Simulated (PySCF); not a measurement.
An unknown is described by computed data only.

Formula: CF3O; charge -1.

* NMR, other nuclei: isotropic shieldings of nuclei other than C and H, by class: 173 (1 O), 209 (3 F) ppm [GIAO KT3/pcSseg-2]
* Rotational structure: rotational constants A, B, C: 5.675, 5.673, 5.577 GHz [PBE0-D3(BJ)/def2-SVP]
* Couplings: largest of the computed one-bond spin–spin couplings (means over like bonds): 19F–13C -296.7 (×3), 17O–13C +24.7 Hz [B3LYP/pcJ-1]
* XPS: C1s 291.9, O1s 531.6, F1s 686.7 (×3) eV [ΔSCF SCAN, pcX-2 on the ionised atom, pcseg-1 elsewhere, spin-free X2C]
* 13C NMR: chemical shifts (computed TMS as zero) by class: 127.1 (1 C) ppm [GIAO KT3/pcSseg-2]

Electronic properties: PySCF, gas phase, density fitting. Levels stand in brackets. Isolated species at its PBE0-D3(BJ)/def2-SVP geometry, gas phase. The geometry's basis has no diffuse functions, a weakness for an anion. No diffuse functions stand in pcJ-1 and pcSseg-2, which bears on an anion's orbital energies. NMR classes are plain means over equivalent atoms (diastereotopic ones count apart unless rotation or inversion swaps them), as if these changed places fast.

Question: Propose a structure and show how it fits.

Answer: Numbering: `[O-:1][C:2]([F:3])([F:4])[F:5]`. The one carbon: CF3 carbon [C2] (127.1 ppm). The other shieldings belong to: 173 ppm, alkoxide oxygen [O1]; 209 ppm, fluorine of a CF3 group [F3/F4/F5]. The couplings run between: -296.7 Hz, fluorine of a CF3 group [F3] and CF3 carbon [C2] (with 2 like pairs); +24.7 Hz, alkoxide oxygen [O1] and CF3 carbon [C2]. The core levels belong to: C1s 291.9 eV, CF3 carbon [C2]; O1s 531.6 eV, alkoxide oxygen [O1]; F1s 686.7 eV, fluorine of a CF3 group [F3/F4/F5]. The optimised geometry has point group C3v and is a symmetric top whose three constants happen to lie close together. Structure: `FC(F)([O-])F` (trifluoromethoxide anion). The assignments are read from this structure; whether some other isomer fits the data as well wasn't checked.

Time and hardware: 4 timed runs behind this (inputs of 5 atoms) took 7.8 to 18 s of wall time each, on one thread of Intel Xeon Platinum 8259CL. Of these: B3LYP/pcJ-1 indirect spin-spin coupling, 9.5 s; PBE0-D3(BJ)/def2-SVP geometry optimisation, 13 s; KT3/pcSseg-2 NMR shielding, 18 s. Each time covers all that its run computed. The hosts were shared with other jobs, which can slow a run.
